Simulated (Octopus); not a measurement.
# MgHCl (SMILES [MgH][Cl]): a chain of runs, part 3 of 4

Octopus 16.4. Earlier steps stand in the parts before.

### Step 4. Energy and forces at PBE (scalar, in the pseudopotentials, pseudodojo_lda potentials, box margin 5 angstrom, extra states 0, grid spacing 0.15 angstrom, mix field default) (run 6)

On the command line:

```
$ OMP_NUM_THREADS=1 octopus > gs.log
```

The log of the run:

```text
Version                : 16.4
************************** Calculation Mode **************************
Input: [CalculationMode = gs]
Input: [SpinComponents = unpolarized]
******************************* Space ********************************
Octopus will run in 3 dimension(s).
Octopus will treat the system as periodic in 0 dimension(s).
Input: [AllElectronType = no]
Input: [PseudopotentialSet = pseudodojo_lda]
Reading Coordinates from Coordinates block
****************************** Species *******************************
  Species 'Mg'
    type             : pseudopotential
    file format      : UPF2
    valence charge   : 10.0
    atomic number    :  12
    form on file     : kleinman-bylander
    lmax             : 1
    llocal           : -1
    projectors per l : 2
    total projectors : 4
    application form : kleinman-bylander
    orbitals         :  5
    bound orbitals   :  5
  Species 'Cl'
    type             : pseudopotential
    file format      : UPF2
    valence charge   : 7.0
    atomic number    :  17
    form on file     : kleinman-bylander
    lmax             : 2
    llocal           : -1
    projectors per l : 2
    total projectors : 6
    application form : kleinman-bylander
    orbitals         :  4
    bound orbitals   :  4
  Species 'H'
    type             : pseudopotential
    file format      : UPF2
    valence charge   : 1.0
    atomic number    :   1
    form on file     : kleinman-bylander
    lmax             : 1
    llocal           : -1
    projectors per l : 2
    total projectors : 4
    application form : kleinman-bylander
    orbitals         :  1
    bound orbitals   :  1
***************************** Symmetries *****************************
Symmetry elements :
Symmetry group    : C1
Input: [CurvMethod = curv_affine]
Input: [DerivativesStencil = stencil_star]
Input: [SmearingFunction = semiconducting]
Input: [SymmetrizeDensity = no]
******************************* States *******************************
Total electronic charge  =       18.000
Number of states         =        9
States block-size        =        4
************************** Parallelization ***************************
Info: Octopus will run in *serial*
******************************** Grid ********************************
Simulation Box:
  Type = minimum
  Radius  [A] =   5.000
Main mesh:
  Spacing [A] = ( 0.150, 0.150, 0.150)    volume/point [A^3] =      0.00337
  # inner mesh =     244106
  # total mesh =     316933
  Grid Cutoff [eV] =  1671.245006    Grid Cutoff [Ry] =   122.834253
Input: [StatesPack = yes]
** Warning:
**   The XCFunctional that you selected does not match the one used
**   to generate the pseudopotentials.
Input: [StatesOrthogonalization = cholesky_serial]
**************************** Theory Level ****************************
Input: [TheoryLevel = kohn_sham]
Exchange-correlation:
  Exchange
    Perdew, Burke & Ernzerhof (GGA)
  Correlation
    Perdew, Burke & Ernzerhof (GGA)
****************************** Hartree *******************************
Input: [DressedOrbitals = no]
The chosen Poisson solver is 'interpolating scaling functions'
Input: [FilterPotentials = filter_TS]
Info: Pseudopotential for Mg
  Radii for localized parts:
    local part     =  1.2 A
    non-local part =  1.1 A
    orbitals       =  5.9 A
Info: Pseudopotential for Cl
  Radii for localized parts:
    local part     =  1.2 A
    non-local part =  1.4 A
    orbitals       =  4.2 A
Info: Pseudopotential for H
  Radii for localized parts:
    local part     =  1.0 A
    non-local part =  0.8 A
    orbitals       =  4.6 A
Input: [RelativisticCorrection = non_relativistic]
Input: [DFTULevel = dft_u_none]
Input: [MagneticConstrain = 0]
****************** Approximate memory requirements *******************
Mesh
  global  :       2.4 MiB
  local   :       9.7 MiB
  total   :      12.1 MiB
States
  real    :      21.8 MiB (par_kpoints + par_states + par_domains)
  complex :      43.5 MiB (par_kpoints + par_states + par_domains)
Info: Generating external potential
      done.
Input: [InteractionTiming = timing_exact]
Info: Octopus initialization completed.
Info: Starting calculation mode.
Info: Allocating ground state wave-functions
      Block       1 contains       4 states:       1 -       4
      Block       2 contains       4 states:       5 -       8
      Block       3 contains       1 states:       9 -       9
Info: Ground-state allocation done.
Info: Could not find 'restart/gs' directory for restart.
Info: No restart information will be read.
** Warning:
**   Unable to read wavefunctions.
**   Starting from scratch!
**************************** Eigensolver *****************************
Input: [Eigensolver = cg]
Input: [Preconditioner = pre_filter]
Input: [PreconditionerFilterFactor = 0.5000]
Input: [SubspaceDiagonalization = standard]
Input: [MixField = potential] (what to mix during SCF cycles)
Input: [MixingScheme = broyden]
Info: Mixing uses    4 steps and restarts after   20 steps.
Input: [LCAOStart = lcao_states]
Input: [LCAOScaleFactor = 1.000]
Input: [LCAOMaximumOrbitalRadius = 10.58 A]
Info: Double-precision storage for     1 extra orbitals will be allocated.
Info: Unnormalized total charge =     17.999088
Info: Renormalized total charge =     18.000000
Info: Setting up Hamiltonian.
Info: Performing initial LCAO calculation with     10 orbitals.
Info: Getting Hamiltonian matrix elements.
Eigenvalues [eV]
 #st  Spin   Eigenvalue      Occupation
   1   --   -80.112626       2.000000
   2   --   -47.881543       2.000000
   3   --   -47.703791       2.000000
   4   --   -47.697748       2.000000
   5   --   -21.632752       2.000000
   6   --   -10.222501       2.000000
   7   --    -9.363564       2.000000
   8   --    -9.363548       2.000000
   9   --    -8.859198       2.000000
Info: Ground-state restart information will be written to 'restart/gs'.
Info: SCF using real wavefunctions.
Info: Starting SCF iteration.
*********************** SCF CYCLE ITER #    1 ************************
 etot  = -2.10895455E+03 abs_ev   =  1.40E+00 rel_ev   =  2.47E-03
 ediff =        7.75E+01 abs_dens =  2.43E+00 rel_dens =  1.35E-01
Converged eigenvectors: 0
#  State  Eigenvalue [eV]  Occupation    Error
      1      -80.116793    2.000000   ( 4.4E-03)
      2      -47.892509    2.000000   ( 9.7E-03)
      3      -47.715849    2.000000   ( 1.2E-02)
      4      -47.709526    2.000000   ( 1.2E-02)
      5      -21.669042    2.000000   ( 1.7E-02)
      6      -10.392535    2.000000   ( 3.1E-02)
      7       -9.434579    2.000000   ( 1.8E-02)
      8       -9.434535    2.000000   ( 1.9E-02)
      9       -9.171869    2.000000   ( 3.9E-02)
                                                                     ^
*********************** SCF CYCLE ITER #    2 ************************
 etot  = -2.10166873E+03 abs_ev   =  7.41E+00 rel_ev   =  1.32E-02
 ediff =        2.68E-01 abs_dens =  6.11E-01 rel_dens =  3.40E-02
Converged eigenvectors: 0
#  State  Eigenvalue [eV]  Occupation    Error
      1      -80.710924    2.000000   ( 2.2E-03)
      2      -48.384701    2.000000   ( 2.4E-03)
      3      -48.378217    2.000000   ( 2.2E-03)
      4      -48.370654    2.000000   ( 2.6E-03)
      5      -20.209655    2.000000   ( 8.7E-03)
      6       -9.305018    2.000000   ( 1.3E-02)
      7       -8.186687    2.000000   ( 1.4E-02)
      8       -8.186617    2.000000   ( 1.4E-02)
      9       -8.097702    2.000000   ( 1.4E-02)
                                                                     ^
[eigenvalue tables of the cycles between left out]
*********************** SCF CYCLE ITER #    3 ************************
 etot  = -2.08834874E+03 abs_ev   =  8.35E+00 rel_ev   =  1.52E-02
 ediff =        4.90E-01 abs_dens =  4.81E-01 rel_dens =  2.67E-02
*********************** SCF CYCLE ITER #    4 ************************
 etot  = -2.08695673E+03 abs_ev   =  1.49E+00 rel_ev   =  2.72E-03
 ediff =        5.12E-02 abs_dens =  1.34E-01 rel_dens =  7.46E-03
*********************** SCF CYCLE ITER #    5 ************************
 etot  = -2.08654165E+03 abs_ev   =  3.04E-01 rel_ev   =  5.53E-04
 ediff =        1.53E-02 abs_dens =  1.47E-02 rel_dens =  8.15E-04
*********************** SCF CYCLE ITER #    6 ************************
 etot  = -2.08500355E+03 abs_ev   =  1.02E+00 rel_ev   =  1.86E-03
 ediff =        5.65E-02 abs_dens =  3.98E-02 rel_dens =  2.21E-03
*********************** SCF CYCLE ITER #    7 ************************
 etot  = -2.08434721E+03 abs_ev   =  4.28E-01 rel_ev   =  7.82E-04
 ediff =        2.41E-02 abs_dens =  1.47E-02 rel_dens =  8.17E-04
*********************** SCF CYCLE ITER #    8 ************************
 etot  = -2.08456883E+03 abs_ev   =  1.15E-01 rel_ev   =  2.09E-04
 ediff =        8.14E-03 abs_dens =  1.16E-02 rel_dens =  6.44E-04
*********************** SCF CYCLE ITER #    9 ************************
 etot  = -2.08463313E+03 abs_ev   =  1.17E-02 rel_ev   =  2.14E-05
 ediff =        2.36E-03 abs_dens =  2.68E-03 rel_dens =  1.49E-04
*********************** SCF CYCLE ITER #   10 ************************
 etot  = -2.08471041E+03 abs_ev   =  3.98E-02 rel_ev   =  7.26E-05
 ediff =        2.84E-03 abs_dens =  3.94E-03 rel_dens =  2.19E-04
*********************** SCF CYCLE ITER #   11 ************************
 etot  = -2.08471031E+03 abs_ev   =  6.67E-04 rel_ev   =  1.22E-06
 ediff =        3.48E-06 abs_dens =  1.15E-03 rel_dens =  6.40E-05
*********************** SCF CYCLE ITER #   12 ************************
 etot  = -2.08469475E+03 abs_ev   =  2.88E-03 rel_ev   =  5.26E-06
 ediff =        5.72E-04 abs_dens =  8.14E-04 rel_dens =  4.52E-05
*********************** SCF CYCLE ITER #   13 ************************
 etot  = -2.08470142E+03 abs_ev   =  4.24E-03 rel_ev   =  7.74E-06
 ediff =        2.45E-04 abs_dens =  1.73E-04 rel_dens =  9.61E-06
*********************** SCF CYCLE ITER #   14 ************************
 etot  = -2.08470867E+03 abs_ev   =  3.28E-03 rel_ev   =  5.99E-06
 ediff =        2.66E-04 abs_dens =  2.61E-04 rel_dens =  1.45E-05
*********************** SCF CYCLE ITER #   15 ************************
 etot  = -2.08470681E+03 abs_ev   =  1.29E-03 rel_ev   =  2.35E-06
 ediff =        6.84E-05 abs_dens =  5.34E-05 rel_dens =  2.97E-06
*********************** SCF CYCLE ITER #   16 ************************
 etot  = -2.08470482E+03 abs_ev   =  8.77E-04 rel_ev   =  1.60E-06
 ediff =        7.31E-05 abs_dens =  6.42E-05 rel_dens =  3.57E-06
*********************** SCF CYCLE ITER #   17 ************************
 etot  = -2.08470513E+03 abs_ev   =  1.42E-04 rel_ev   =  2.58E-07
 ediff =        1.12E-05 abs_dens =  2.49E-05 rel_dens =  1.39E-06
*********************** SCF CYCLE ITER #   18 ************************
 etot  = -2.08470505E+03 abs_ev   =  1.50E-05 rel_ev   =  2.73E-08
 ediff =        2.71E-06 abs_dens =  6.62E-06 rel_dens =  3.68E-07
Converged eigenvectors: 0
#  State  Eigenvalue [eV]  Occupation    Error
      1      -80.374048    2.000000   ( 7.4E-07)
      2      -48.197870    2.000000   ( 3.3E-07)
      3      -48.192504    2.000000   ( 2.2E-07)
      4      -47.924533    2.000000   ( 6.9E-07)
      5      -19.215374    2.000000   ( 7.9E-07)
      6       -8.509695    2.000000   ( 4.5E-07)
      7       -7.318235    2.000000   ( 1.1E-06)
      8       -7.318129    2.000000   ( 1.2E-06)
      9       -7.064828    2.000000   ( 2.2E-07)
                                                                     ^
*********************** SCF CYCLE ITER #   19 ************************
 etot  = -2.08470496E+03 abs_ev   =  2.65E-05 rel_ev   =  4.84E-08
 ediff =        3.59E-06 abs_dens =  5.31E-06 rel_dens =  2.95E-07
Converged eigenvectors: 0
#  State  Eigenvalue [eV]  Occupation    Error
      1      -80.374050    2.000000   ( 6.0E-07)
      2      -48.197870    2.000000   ( 3.0E-07)
      3      -48.192505    2.000000   ( 1.8E-07)
      4      -47.924535    2.000000   ( 4.9E-07)
      5      -19.215363    2.000000   ( 6.0E-07)
      6       -8.509688    2.000000   ( 7.2E-07)
      7       -7.318225    2.000000   ( 5.5E-07)
      8       -7.318119    2.000000   ( 5.8E-07)
      9       -7.064848    2.000000   ( 4.4E-07)
                                                                     ^
Info: SCF converged in   19 iterations
** Warning:
**   Some of the states are not fully converged!
Info: Number of matrix-vector products:       1919
Octopus emitted 3 warnings.
```

Run time: 33 s. Hardware: 1 thread of Arm Neoverse V1, shared host; peak memory 0.21 GiB.

Runs 7 to 11 aren't shown in full; the table further down has their settings and results.

[end of part 3 of 4]
